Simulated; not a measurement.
Input for the program: R-B3LYP/def2-TZVPPD on SiH4 (SMILES [SiH4]) with ghost functions, monomers drawn apart or pushed together. Files ending in .json are basis or fitting sets from the Basis Set Exchange.

Input:
```yaml
crystal:
  periodic: [false, false, false]
  atoms:
    - {symbol: Si, position_ang: [-0.04433032, -0.18276299, 0.20917285]}
    - {symbol: H, position_ang: [1.43163126, -0.12884760, 0.25234098]}
    - {symbol: H, position_ang: [-0.49516683, -0.20174525, -1.20284866]}
    - {symbol: H, position_ang: [-0.61763443, 1.00632505, 0.87815218]}
    - {symbol: H, position_ang: [-0.52962084, -1.40791711, 0.88265490]}
basis:
  gaussian:
    orbitals: def2-TZVPPD.json
    ghost_atoms:
      - {symbol: C, position_ang: [-1.01172509, -0.21231265, 3.63963891]}
      - {symbol: Cl, position_ang: [0.76290204, -0.14643574, 3.38086579]}
      - {symbol: H, position_ang: [-1.19995018, -0.20120289, 4.70881777]}
      - {symbol: H, position_ang: [-1.45688327, 0.65473850, 3.16140701]}
      - {symbol: H, position_ang: [-1.38624747, -1.12785047, 3.19241415]}
hamiltonian:
  xc: {name: B3LYP}
scf: {lower_state_search: off}
```

The head of its log:

```
WARN dft: RAYON_NUM_THREADS=1 ignored (pool sized by the plan → 1); use --threads N
Functional definition: B3LYP
these checks for a lower state are left out or cut short: stability, starts, cluster_reference, orbital_swaps, neighbouring_geometries, increment
integrals: 0.18 GiB planned
1186 factors; their error is unknown
mean field: 1.42 GiB planned
mean field evaluation 1: about -7943.0300 eV, gradient 1.1e1 eV
mean field evaluation 2: about -7943.3826 eV, gradient 5.2e0 eV
```

**Question.** Predict the final total energy.

**Answer.** -291.9173 hartree.
